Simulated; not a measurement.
I need harmonic frequencies at the relaxed geometry of H7PSi2, SMILES [SiH3]P[SiH3]. Use the DFT code, driven from Python. Use (for the species named): CAM-B3LYP, cc-pVDZ basis, multiplicity 1.

```xyz
10

Si   -1.3447    0.7718   -0.8083
P    -0.4372   -1.1729   -0.2080
Si    1.2731   -0.5379    1.0728
H    -2.3187    0.4791   -1.8577
H    -0.3667    1.7426   -1.3092
H    -2.0007    1.3134    0.3801
H     0.3018   -1.3405   -1.3599
H     2.0902   -1.7264    1.3086
H     0.7024   -0.0352    2.3207
H     2.1005    0.5060    0.4608
```

`run_freq.py`
```python
'''Harmonic frequencies of H7PSi2 at its relaxed geometry.'''

import itertools
import warnings

import dft as az
from ase import Atoms
from ase.data import atomic_numbers, covalent_radii
from ase.thermochemistry import IdealGasThermo
import numpy as np

warnings.simplefilter('ignore', az.DeckWarning)

geometry_ang = [
    ('Si', (-1.34471, 0.77184, -0.8083)),
    ('P', (-0.4372, -1.17292, -0.20797)),
    ('Si', (1.27306, -0.5379, 1.07279)),
    ('H', (-2.31869, 0.47908, -1.85769)),
    ('H', (-0.36668, 1.7426, -1.3092)),
    ('H', (-2.0007, 1.31341, 0.38011)),
    ('H', (0.3018, -1.34048, -1.35991)),
    ('H', (2.09021, -1.72643, 1.30857)),
    ('H', (0.70242, -0.03515, 2.32075)),
    ('H', (2.1005, 0.50595, 0.46084)),
]
geometry = az.Crystal.molecule()
for symbol, xyz in geometry_ang:
    geometry = geometry.atom(symbol, xyz)

job = (
    geometry.calculation()
    .basis(gaussian='cc-pVDZ')
    .functional('cam_b3lyp')
)
symbols = [site.symbol for site in geometry.cartesian_sites]
start = np.array([site.position_ang for site in geometry.cartesian_sites], dtype=float)
def progress(event):
    if event['event'] == 'relax_step':
        row = event['data']
        print(f'step {row["step"]:3d}  E = {row["lagrangian_ev"]:.6f} eV  largest force component {row["allowed_force_max_ev_ang"]:.4f} eV/A')


data = job.relax(force_tolerance=0.003, max_steps=100).session().plan().execute(on_event=progress).report
end = np.array(data['positions_ang'])

# pairs closer than 1.2 times the sum of covalent radii, before or after
radius = [covalent_radii[atomic_numbers[s]] for s in symbols]
span = lambda where, i, j: np.linalg.norm(where[i] - where[j])
bonded = [(i, j) for i, j in itertools.combinations(range(len(symbols)), 2) if min(span(start, i, j), span(end, i, j)) < 1.2 * (radius[i] + radius[j])]
print('pair        before    after (A)')
for i, j in bonded:
    print(f'{symbols[i]}{i}-{symbols[j]}{j}'.ljust(10), f'{span(start, i, j):8.4f} {span(end, i, j):8.4f}')

# frequencies need a stationary point, so they are taken at the relaxed geometry
minimum = az.Crystal.molecule()
for symbol, place in zip(symbols, end):
    minimum = minimum.atom(symbol, place.tolist())
vibrating = (
    minimum.calculation()
    .basis(gaussian='cc-pVDZ')
    .functional('cam_b3lyp')
    .phonons(temperatures=(200, 600, 100))
)
vib = vibrating.run(threads=1, backend='cpu').report['vibrations']
sums = vib['harmonic_sums']
modes = [m['omega_inv_cm'] for m in sums['modes_at_gamma'] if m['rigid_motion'] == 'no']
print('frequencies (1/cm):', ' '.join(f'{w:.0f}' for w in modes))
print('imaginary modes:', sum(w < 0 for w in modes), ' zero-point energy:', round(sums['zero_point_energy_ev'], 4), 'eV')
# rigid rotor and ideal gas, symmetry number taken as one
gas = IdealGasThermo(vib_energies=[w / 8065.544 for w in modes if w > 0], geometry='linear' if len(modes) == 3 * len(symbols) - 5 else 'nonlinear',
                     atoms=Atoms(symbols, positions=end), symmetrynumber=1, spin=0.0)
print(f'H(298 K) - E = {gas.get_enthalpy(298.15, verbose=False):.4f} eV')
print(f'S(298 K, 1 bar) = {96485.33 * gas.get_entropy(298.15, 1e5, verbose=False):.1f} J/(mol K) with symmetry number 1')
```

```console
$ python run_freq.py
step   1  E = -25157.866777 eV  largest force component 0.9928 eV/A
step   2  E = -25157.962935 eV  largest force component 0.4360 eV/A
step   3  E = -25157.979227 eV  largest force component 0.0519 eV/A
step   4  E = -25157.979936 eV  largest force component 0.0331 eV/A
step   5  E = -25157.980304 eV  largest force component 0.0195 eV/A
step   6  E = -25157.980364 eV  largest force component 0.0108 eV/A
step   7  E = -25157.980439 eV  largest force component 0.0023 eV/A
pair        before    after (A)
Si0-P1       2.2285   2.2710
Si0-H3       1.4614   1.4924
Si0-H4       1.4662   1.4938
Si0-H5       1.4615   1.4924
P1-Si2       2.2290   2.2710
P1-H6        1.3788   1.4302
Si2-H7       1.4615   1.4924
Si2-H8       1.4614   1.4925
Si2-H9       1.4659   1.4938
frequencies (1/cm): 78 104 132 424 464 479 489 559 630 734 800 891 928 946 953 957 959 2214 2220 2229 2232 2235 2238 2406
imaginary modes: 0  zero-point energy: 1.6307 eV
H(298 K) - E = 1.8417 eV
S(298 K, 1 bar) = 340.5 J/(mol K) with symmetry number 1
```

Total energies depend on the basis set; only differences at equal settings carry meaning. The frequencies are harmonic and unscaled, in a modest basis. The entropy takes a symmetry number of 1; a symmetric molecule's is lower by R ln(sigma). The whole script took 3.1 min on 1 thread of AMD EPYC 7B13 (Zen 3) (shared host), peak memory 0.36 GiB.
